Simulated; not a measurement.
CaH₂ (Pnma, No. 62), treated with G0W0@PBEsol (plane waves, hard PAW, contour deformation).

The cell has the measured lattice parameters. Conventional cell: a = 5.9696 Å, b = 3.6022 Å, c = 6.8336 Å, α = 90.00°, β = 90.00°, γ = 90.00°.

The quasiparticle gap at Γ at a fixed k mesh 4×2×2:

```tsv
response cutoff	value (eV)
70 eV, 359 empty bands	5.989
105 eV, 660 empty bands	6.039
140 eV, 1015 empty bands	6.058
175 eV, 1419 empty bands	6.066
```

Task: Taking the value to converge with the response cutoff E as E^(−3/2), extrapolate from the last two rows.

Result: With y = y∞ + c/w and weights w = 1657 and 2315 for the last two rows, y∞ = (w2 y2 − w1 y1)/(w2 − w1) = (2315 × 6.066 − 1657 × 6.058)/658 = 6.086 eV, which lies 0.020 beyond the last row. Successive pairs of rows give 6.099, 6.093, 6.086. The limit also hangs on the law assumed, so its last digits aren't firm.

The other settings are not extrapolated, so this is the limit in one setting alone.

The smallest gap on this mesh is 5.23 eV, away from Γ.
